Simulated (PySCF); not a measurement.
PySCF input:

```python
from pyscf import gto, scf, dft

mol = gto.M(
    atom='''
    O     0.08242012   -0.65307308   -0.27251841
    C     0.05944358    0.81611492    0.02420122
    C     1.27962424   -1.22791635    0.11217570
    C    -1.41575988    1.14327758    0.16617260
    H     0.38802558    1.28228298   -0.93384472
    H     1.20119300   -2.32198246   -0.00706601
    H     2.13924714   -0.88864672   -0.50001802
    H     1.53362274   -0.98388112    1.15823764
    H    -2.08405563    0.76161145   -0.64762280
    H    -1.83735447    0.75179719    1.10337251
    H    -1.53988680    2.23454646    0.19179143
    ''',
    basis='def2-tzvpd',
    charge=-1,
    spin=0,
    verbose=4,
)

mf = dft.RKS(mol, xc='tpssh').density_fit(auxbasis='def2-universal-jkfit')
mf.grids.level = 3
mf.conv_tol = 1e-9
mf.max_cycle = 100
mf.max_memory = 1500
mf.kernel()
if not mf.converged:
    mf = mf.newton()
    mf.kernel(mf.make_rdm1())
mf.analyze()
```

Question: What final total energy does it print?

Answer: -193.75772 Eh (TPSSh/def2-TZVPD).
